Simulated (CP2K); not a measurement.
**C2HFN2 (SMILES FC1N=C=N1) at PM6**

What is the energy difference between two shapes of C2HFN2 at PM6? 

The results are computed with CP2K 2026.2.

5 further runs of the same task are left out: 1 that didn't finish, 4 set aside as unsound or not needed.

## (1) Starting point

The species is C2HFN2 (6 atoms), meant as a singlet with charge 0. SMILES: `FC1N=C=N1`. The shape is that of a GFN2-xTB optimisation.

Bond lengths: F1–C2 1.333 Å, C2–N3 1.417 Å, N3–C4 1.354 Å, C2–N5 1.418 Å, C4–N5 1.354 Å, C2–H6 1.087 Å. Angles: F1–C2–N3 118.1°, F1–C2–N5 118.1°, N3–C2–N5 68.3°, C2–N3–C4 97.2°, N3–C4–N5 72.0°, C2–N5–C4 97.2°, F1–C2–H6 110.2°, N3–C2–H6 118.4°, N5–C2–H6 118.3°. A long bond or contact: N3–N5 1.592 Å.

## (2) Energy and forces at PM6

File run.inp:

```
&force_eval
    method Quickstep
    &dft
        &qs
            method PM6
            eps_default 1.0E-10
            &se
                &coulomb
                    cutoff [angstrom] 50
                    rc_range [angstrom] 0
                &end
                &exchange
                    cutoff [angstrom] 50
                    rc_range [angstrom] 0
                &end
            &end
        &end
        &poisson
            periodic NONE
            poisson_solver ANALYTIC
        &end
        &scf
            scf_guess ATOMIC
            eps_scf 1.0E-06
            max_scf 100
            &diagonalization
                algorithm STANDARD
            &end
            &mixing
                method DIRECT_P_MIXING
                alpha 0.4
            &end
        &end
        &print
            &moments
                periodic F
                reference COM
                max_moment 1
            &end
            &mo ON
                energies T
                occupation_numbers T
                ndigits 6
                &each
                    qs_scf 0
                &end
                add_last NUMERIC
            &end
            &hirshfeld OFF
            &end
        &end
    &end
    &subsys
        &cell
            abc 11 10 9.7
            periodic NONE
        &end
        &coord
            F     -1.577730     0.418600    -0.549510
            C     -0.401050     0.275490     0.061310
            N      0.125310    -1.033350     0.199740
            C      1.435330    -0.699350     0.122590
            N      0.751350     0.085990    -0.742970
            H     -0.333200     0.952610     0.908840
        &end
        &topology
            &center_coordinates
            &end
        &end
    &end
    &print
        &forces ON
        &end
    &end
&end
&global
    project_name run
    run_type ENERGY_FORCE
    print_level MEDIUM
&end
```

Launch:

```bash
$ OMP_NUM_THREADS=1 cp2k.psmp run.inp > run.out
```

Output:

```text
CP2K| version string:                                       CP2K version 2026.2
[...]
 GLOBAL| Method name                                                        CP2K
[...]
 GLOBAL| Run type                                                   ENERGY_FORCE
[...]
                             - Atoms:                                          6
[...]
                             - Spherical basis functions:                     21
[...]
 Number of electrons:                                                         26
[...]
     1 P_Mix/Diag. 0.40E+00    0.0     0.67780397       -34.0332603510 -3.40E+01
[...]
    20 DIIS/Diag.  0.14E-06    0.0     0.00000032       -39.7365545265 -2.96E-12
  *** SCF run converged in    20 steps ***
  Core-core repulsion energy [eV]:                           1868.52936918925911
  Core Hamiltonian energy [eV]:                             -1767.34105786454120
  Two-electron integral energy [eV]:                        -2364.94989936433103
  Electronic energy [eV]:                                   -2949.81600754670626
  Total energy [eV]:                                        -1081.28663835744760
  Atomic reference energy [eV]:                              1087.41036439855816
  Heat of formation [kcal/mol]:                               141.21648846903091
[...]
 SE_DIPOLE| Moment [Debye]          0.94140999      -2.14061661      -1.91750357
 SE_DIPOLE| Derivative [a.u.]       0.00000000       0.00000000       0.00000000
 ENERGY| Total FORCE_EVAL ( QS ) energy [hartree]            -39.736554526495745
 FORCES| Atomic forces [hartree/bohr]
 FORCES|   Atom     x               y               z               |f|
 FORCES|      1 -1.31275388E-02  4.45405352E-04 -8.18353494E-03   1.54758168E-02
 FORCES|      2 -8.94863685E-02  7.26312861E-02  2.65332823E-02   1.18267193E-01
 FORCES|      3 -4.11582886E-02 -9.59379627E-02  3.00056628E-02   1.08620611E-01
 FORCES|      4  1.12439173E-01 -4.00741441E-02  2.69672653E-02   1.22375398E-01
 FORCES|      5  3.84336769E-02  4.66855495E-02 -8.99476910E-02   1.08384848E-01
 FORCES|      6 -7.10065438E-03  1.62498659E-02  1.46250156E-02   2.29862680E-02
 FORCES| Sum     2.91433544E-16 -5.55111512E-16  4.44089210E-16
 FORCES| Total atomic force                                       7.68308225E-16
[...]
```

Run time: 0.22 s. Hardware: 1 thread of Arm Neoverse V2, shared host.

## (3) The distorted shape, same level

File job.inp:

```
&GLOBAL
 PROJECT job
 RUN_TYPE ENERGY_FORCE
 PRINT_LEVEL MEDIUM
&END GLOBAL
&FORCE_EVAL
 METHOD Quickstep
 &DFT
  CHARGE 0
  MULTIPLICITY 1
  &QS
   METHOD PM6
   EPS_DEFAULT 1.0E-10
   &SE
    &COULOMB
     CUTOFF [angstrom] 50
     RC_RANGE [angstrom] 0
    &END COULOMB
    &EXCHANGE
     CUTOFF [angstrom] 50
     RC_RANGE [angstrom] 0
    &END EXCHANGE
   &END SE
  &END QS
  &POISSON
   PERIODIC NONE
   POISSON_SOLVER ANALYTIC
  &END POISSON
  &SCF
   SCF_GUESS ATOMIC
   EPS_SCF 1.0E-06
   MAX_SCF 100
   &DIAGONALIZATION
    ALGORITHM STANDARD
   &END DIAGONALIZATION
   &MIXING
    METHOD DIRECT_P_MIXING
    ALPHA 0.4
   &END MIXING
  &END SCF
  &PRINT
   &MOMENTS
    PERIODIC F
    REFERENCE COM
    MAX_MOMENT 1
   &END MOMENTS
   &MO ON
    ENERGIES T
    OCCUPATION_NUMBERS T
    NDIGITS 6
    &EACH
     QS_SCF 0
    &END EACH
    ADD_LAST NUMERIC
   &END MO
   &HIRSHFELD OFF
   &END HIRSHFELD
  &END PRINT
 &END DFT
 &SUBSYS
  &CELL
   ABC [angstrom] 11 10.1 9.4
   PERIODIC NONE
  &END CELL
  &COORD
   F     -1.635639     0.351974    -0.588723
   C     -0.311446     0.156533     0.067171
   N      0.036122    -1.072448     0.189890
   C      1.409136    -0.610893     0.104719
   N      0.752852     0.105863    -0.645989
   H     -0.229313     1.036836     0.791193
  &END COORD
  &TOPOLOGY
   &CENTER_COORDINATES
   &END CENTER_COORDINATES
  &END TOPOLOGY
 &END SUBSYS
 &PRINT
  &FORCES ON
  &END FORCES
 &END PRINT
&END FORCE_EVAL
```

Launch:

```bash
$ OMP_NUM_THREADS=1 cp2k.psmp -i job.inp > job.out 2>&1
```

Output:

```text
CP2K| version string:                                       CP2K version 2026.2
[...]
 GLOBAL| Method name                                                        CP2K
[...]
 GLOBAL| Run type                                                   ENERGY_FORCE
[...]
                             - Atoms:                                          6
[...]
                             - Spherical basis functions:                     21
[...]
 Number of electrons:                                                         26
[...]
     1 P_Mix/Diag. 0.40E+00    0.0     0.63205351       -33.8574776918 -3.39E+01
[...]
    22 DIIS/Diag.  0.13E-06    0.0     0.00000053       -39.6138382958 -1.04E-11
  *** SCF run converged in    22 steps ***
  Core-core repulsion energy [eV]:                           1886.53429744791993
  Core Hamiltonian energy [eV]:                             -1769.89391151174482
  Two-electron integral energy [eV]:                        -2389.17549167116840
  Electronic energy [eV]:                                   -2964.48165734732902
  Total energy [eV]:                                        -1077.94735989940932
  Atomic reference energy [eV]:                              1087.41036439855816
  Heat of formation [kcal/mol]:                               218.22208517579344
[...]
 SE_DIPOLE| Moment [Debye]          0.44181168      -2.20993896      -1.39883425
 SE_DIPOLE| Derivative [a.u.]       0.00000000       0.00000000       0.00000000
 ENERGY| Total FORCE_EVAL ( QS ) energy [hartree]            -39.613838295831549
 FORCES| Atomic forces [hartree/bohr]
 FORCES|   Atom     x               y               z               |f|
 FORCES|      1  5.01774601E-02 -6.20340746E-03  2.44761868E-02   5.61724442E-02
 FORCES|      2 -3.72452492E-01  2.60638457E-01  8.69200092E-02   4.62826482E-01
 FORCES|      3  2.79255639E-02 -2.23898857E-01  4.69252580E-02   2.30461526E-01
 FORCES|      4  1.85462882E-01 -1.37447112E-01  9.62508115E-02   2.50104794E-01
 FORCES|      5  1.33199120E-01  1.04177775E-01 -2.68501306E-01   3.17313671E-01
 FORCES|      6 -2.43125337E-02  2.73314521E-03  1.39290408E-02   2.81529315E-02
 FORCES| Sum    -5.68989300E-16  2.22044605E-16  8.32667268E-16
 FORCES| Total atomic force                                       1.03266036E-15
[...]
```

It took 0.22 s on 1 thread of Arm Neoverse V2, shared host.

## (4) What came out

At PM6:

| quantity | value |
| --- | --- |
| first shape: total energy | -39.73655 Eh |
| first shape: dipole moment | 3.02 D |
| first shape: HOMO energy | -11.92 eV |
| first shape: heat of formation at this unrelaxed shape | 141.2 kcal/mol |
| first shape: largest force on an atom | 6.293 eV/Å |
| distorted shape: total energy | -39.61384 Eh |
| distorted shape: dipole moment | 2.65 D |
| distorted shape: HOMO energy | -12.11 eV |
| distorted shape: heat of formation at this unrelaxed shape | 218.2 kcal/mol |
| distorted shape: largest force on an atom | 23.799 eV/Å |
| energy change with the atoms displaced | 3.339 eV |

In words: With the atoms displaced the energy rises by 3.34 eV (322 kJ/mol). The first shape isn't relaxed at this level, so the change isn't measured from a minimum. 
